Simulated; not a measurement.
**Nudged elastic band run: C2H7B**

The input (input.yaml):

```yaml
crystal:
  periodic: [false, false, false]
  atoms:
    - { symbol: B, position_ang: [0.122009, -0.077202, 0.321407] }
    - { symbol: H, position_ang: [-0.107487, -0.257318, 1.492689] }
    - { symbol: C, position_ang: [1.609636, 0.090307, -0.123853] }
    - { symbol: H, position_ang: [2.00676, -0.937098, -0.174954] }
    - { symbol: H, position_ang: [1.747021, 0.533014, -1.114181] }
    - { symbol: H, position_ang: [2.234545, 0.610813, 0.607249] }
    - { symbol: C, position_ang: [-1.08818, -0.03442, -0.666216] }
    - { symbol: H, position_ang: [-1.865477, -0.766214, -0.422798] }
    - { symbol: H, position_ang: [-1.559964, 0.951416, -0.521094] }
    - { symbol: H, position_ang: [-0.822464, -0.113397, -1.724048] }
basis:
  gaussian: { orbitals: def2-SVP }
hamiltonian:
  xc: { name: BHLYP }
  dispersion: d4
neb:
  order_check: false
  images: 5
  f_tol: 0.05
  max_iterations: 60
  final_atoms:
    - { symbol: B, position_ang: [-1.52154277, -0.58162089, 0.7435285] }
    - { symbol: H, position_ang: [1.37274947, 0.08513965, 1.07374963] }
    - { symbol: C, position_ang: [2.00399875, 0.19087881, 0.1887044] }
    - { symbol: H, position_ang: [2.04569569, -0.762094, -0.34259731] }
    - { symbol: H, position_ang: [1.59160127, 0.95882252, -0.46967109] }
    - { symbol: H, position_ang: [3.01198877, 0.48052506, 0.49274989] }
    - { symbol: C, position_ang: [-1.55055358, -0.16902555, -0.73373396] }
    - { symbol: H, position_ang: [-2.54157531, -0.38161263, -1.15667337] }
    - { symbol: H, position_ang: [-1.34481215, 0.90579337, -0.82516752] }
    - { symbol: H, position_ang: [-0.79115114, -0.72690533, -1.29668817] }
  initial_path:
    images:
      - { positions_ang: [[0.122009, -0.077202, 0.321407], [-0.107487, -0.257318, 1.492689], [1.609636, 0.090307, -0.123853], [2.00676, -0.937098, -0.174954], [1.747021, 0.533014, -1.114181], [2.234545, 0.610813, 0.607249], [-1.08818, -0.03442, -0.666216], [-1.865477, -0.766214, -0.422798], [-1.559964, 0.951416, -0.521094], [-0.822464, -0.113397, -1.724048]] }
      - { positions_ang: [[0.08114528, -0.04942758, 0.21405399], [0.14691047, -0.16298795, 1.40331402], [1.66935339, 0.05942707, -0.0177094], [2.04168239, -0.97603071, -0.10136038], [1.71743112, 0.51777024, -1.00710951], [2.34318506, 0.5878871, 0.66408188], [-1.18682727, -0.02299858, -0.71220581], [-1.89407626, -0.81818717, -0.46795057], [-1.70098883, 0.93076802, -0.5199707], [-0.94141634, -0.06631945, -1.78094251]] }
      - { positions_ang: [[0.04028157, -0.02165315, 0.10670097], [0.40130794, -0.06865791, 1.31393903], [1.72907078, 0.02854714, 0.0884342], [2.07660478, -1.01496341, -0.02776677], [1.68784124, 0.50252647, -0.90003802], [2.45182511, 0.5649612, 0.72091476], [-1.28547455, -0.01157715, -0.75819563], [-1.92267552, -0.87016034, -0.51310315], [-1.84201366, 0.91012004, -0.51884739], [-1.06036869, -0.0192419, -1.83783701]] }
      - { positions_ang: [[-0.00058215, 0.00612127, -0.00065204], [0.65570541, 0.02567214, 1.22456405], [1.78878816, -0.0023328, 0.1945778], [2.11152716, -1.05389612, 0.04582685], [1.65825135, 0.48728271, -0.79296654], [2.56046517, 0.54203531, 0.77774764], [-1.38412182, -0.00015573, -0.80418544], [-1.95127477, -0.92213351, -0.55825572], [-1.98303849, 0.88947206, -0.51772409], [-1.17932103, 0.02783566, -1.89473152]] }
      - { positions_ang: [[-0.50756902, -0.18979278, 0.24740814], [0.89472009, 0.04549464, 1.17429258], [1.86052503, 0.06207107, 0.19262], [2.08958334, -0.95662875, -0.08364787], [1.63603466, 0.64446264, -0.68520139], [2.71097304, 0.52153189, 0.68274839], [-1.43959907, -0.05644567, -0.78070161], [-2.14804162, -0.74195988, -0.75772827], [-1.77029638, 0.8949125, -0.62020523], [-1.04993106, -0.22374467, -1.69538373]] }
      - { positions_ang: [[-1.01455589, -0.38570683, 0.49546832], [1.13373478, 0.06531715, 1.12402111], [1.93226189, 0.12647494, 0.1906622], [2.06763951, -0.85936137, -0.21312259], [1.61381796, 0.80164258, -0.57743624], [2.8614809, 0.50102848, 0.58774914], [-1.49507633, -0.11273561, -0.75721779], [-2.34480847, -0.56178625, -0.95720082], [-1.55755426, 0.90035293, -0.72268638], [-0.9205411, -0.475325, -1.49603595]] }
      - { positions_ang: [[-1.52154277, -0.58162089, 0.7435285], [1.37274947, 0.08513965, 1.07374963], [2.00399875, 0.19087881, 0.1887044], [2.04569569, -0.762094, -0.34259731], [1.59160127, 0.95882252, -0.46967109], [3.01198877, 0.48052506, 0.49274989], [-1.55055358, -0.16902555, -0.73373396], [-2.54157531, -0.38161263, -1.15667337], [-1.34481215, 0.90579337, -0.82516752], [-0.79115114, -0.72690533, -1.29668817]] }
```

Launched with:

```bash
$ dft run input.yaml --threads 2 --pin off --max-ram 3072MiB --backend cpu --events-out ev --progress --plain --runs-dir out
```

Output, in part (warnings, iteration lines, the closing report on the highest movable image, with atoms numbered from 0):

```
NEB end point (image 0): max|allowed force component| = 2.114e-2 eV/Å (the criterion of neb.relax_end_points is 1.000e-2)
NEB end point (image 6): max|allowed force component| = 2.730e-2 eV/Å (the criterion of neb.relax_end_points is 1.000e-2)
NEB iter   1: max|band force component| = 7.071e0 eV/Å  barrier→ = 6.6348 eV  barrier← = 3.2089 eV  Δτ_max = 0.2000 Å  (171 SCF iters)
NEB iter   2: max|band force component| = 4.460e0 eV/Å  barrier→ = 4.7842 eV  barrier← = 1.3583 eV  Δτ_max = 0.1986 Å  (140 SCF iters)
NEB iter   3: max|band force component| = 3.063e0 eV/Å  barrier→ = 5.1757 eV  barrier← = 1.7498 eV  Δτ_max = 0.1946 Å  (141 SCF iters)
NEB iter   4: max|band force component| = 1.894e0 eV/Å  barrier→ = 5.1924 eV  barrier← = 1.7665 eV  Δτ_max = 0.2000 Å  (141 SCF iters)
NEB iter   5: max|band force component| = 2.401e0 eV/Å  barrier→ = 4.7716 eV  barrier← = 1.3457 eV  Δτ_max = 0.1007 Å  (138 SCF iters)
NEB iter   6: max|band force component| = 1.317e0 eV/Å  barrier→ = 4.5940 eV  barrier← = 1.1681 eV  Δτ_max = 0.2000 Å  (131 SCF iters)
NEB iter   7: max|band force component| = 1.650e0 eV/Å  barrier→ = 4.5760 eV  barrier← = 1.1501 eV  Δτ_max = 0.1001 Å  (134 SCF iters)
NEB iter   8: max|band force component| = 5.882e-1 eV/Å  barrier→ = 4.2837 eV  barrier← = 0.8578 eV  Δτ_max = 0.1711 Å  (127 SCF iters)
NEB iter   9: max|band force component| = 6.323e-1 eV/Å  barrier→ = 4.0929 eV  barrier← = 0.6671 eV  Δτ_max = 0.0857 Å  (134 SCF iters)
NEB iter  10: max|band force component| = 8.252e-1 eV/Å  barrier→ = 4.1208 eV  barrier← = 0.6949 eV  CI = image 3  Δτ_max = 0.1732 Å  (126 SCF iters)
NEB iter  11: max|band force component| = 7.470e-1 eV/Å  barrier→ = 4.4288 eV  barrier← = 1.0029 eV  CI = image 3  Δτ_max = 0.1733 Å  (132 SCF iters)
NEB iter  12: max|band force component| = 2.487e0 eV/Å  barrier→ = 4.5650 eV  barrier← = 1.1391 eV  CI = image 3  Δτ_max = 0.0833 Å  (130 SCF iters)
NEB iter  13: max|band force component| = 7.017e-1 eV/Å  barrier→ = 4.5180 eV  barrier← = 1.0921 eV  CI = image 3  Δτ_max = 0.0529 Å  (129 SCF iters)
NEB iter  14: max|band force component| = 1.016e-1 eV/Å  barrier→ = 4.4961 eV  barrier← = 1.0703 eV  CI = image 3  Δτ_max = 0.0239 Å  (131 SCF iters)
NEB iter  15: max|band force component| = 9.877e-2 eV/Å  barrier→ = 4.4935 eV  barrier← = 1.0676 eV  CI = image 3  Δτ_max = 0.0119 Å  (123 SCF iters)
NEB iter  16: max|band force component| = 7.448e-2 eV/Å  barrier→ = 4.4934 eV  barrier← = 1.0675 eV  CI = image 3  Δτ_max = 0.0238 Å  (114 SCF iters)
NEB iter  17: max|band force component| = 5.021e-2 eV/Å  barrier→ = 4.4927 eV  barrier← = 1.0668 eV  CI = image 3  Δτ_max = 0.0477 Å  (123 SCF iters)
NEB iter  18: max|band force component| = 3.106e-2 eV/Å  barrier→ = 4.4919 eV  barrier← = 1.0661 eV  CI = image 3  Δτ_max = 0.0000 Å  (244 SCF iters)
Total energy: -2856.30027949 eV, -104.9670992015 hartree
Atom 0 at    -0.406648    -0.190225     0.713244 Å, force    -0.018027    -0.017731     0.001176 eV/Å
Atom 1 at     0.785402    -0.015028     1.143915 Å, force     0.028869     0.003546    -0.017680 eV/Å
Atom 2 at     1.528880     0.127271     0.025908 Å, force    -0.015991     0.001863     0.018899 eV/Å
Atom 3 at     1.634336    -0.788284    -0.556270 Å, force     0.003839    -0.001147     0.002491 eV/Å
Atom 4 at     1.336837     0.995884    -0.603448 Å, force    -0.001422    -0.000427     0.002413 eV/Å
Atom 5 at     2.414958     0.291384     0.643087 Å, force     0.004977     0.000077    -0.002623 eV/Å
Atom 6 at    -1.108251    -0.155949    -0.669233 Å, force    -0.007207     0.025898     0.006420 eV/Å
Atom 7 at    -2.116049    -0.573377    -0.618574 Å, force     0.003315    -0.003385     0.000788 eV/Å
Atom 8 at    -1.226232     0.915906    -0.896727 Å, force     0.000880    -0.005397    -0.013729 eV/Å
Atom 9 at    -0.566834    -0.607682    -1.507700 Å, force     0.000766    -0.003295     0.001844 eV/Å
Dipole moment:     0.263889     0.088021    -0.444510 e Å
```

It converged. Neighbouring images differ by up to 3.4 eV, so the band resolves the path poorly. A vibrational analysis at the climbing image gives one clearly imaginary mode, 1214i cm⁻¹: a first-order saddle point. The orbitals stay closed-shell, which can raise the energy where a bond breaks towards radicals; this wasn't checked here.

Final band (atoms are numbered from 1 in the order of the input):

```csv
image,path coordinate (Å),energy (kcal/mol),B1–H2 (Å),B1–C3 (Å),H2–C3 (Å)
0,0.00,0.0,1.21,1.56,2.38
1,0.81,0.4,1.21,1.56,2.40
2,1.61,24.9,1.15,1.59,1.99
3,2.42,103.6,1.28,2.08,1.35
4,3.08,85.6,1.85,2.66,1.11
5,3.75,79.8,2.44,3.20,1.09
6,4.42,79.0,2.99,3.65,1.09
```

The run took 83 s on 2 threads of Arm Neoverse V2, on a shared host, peak memory 0.14 GiB.
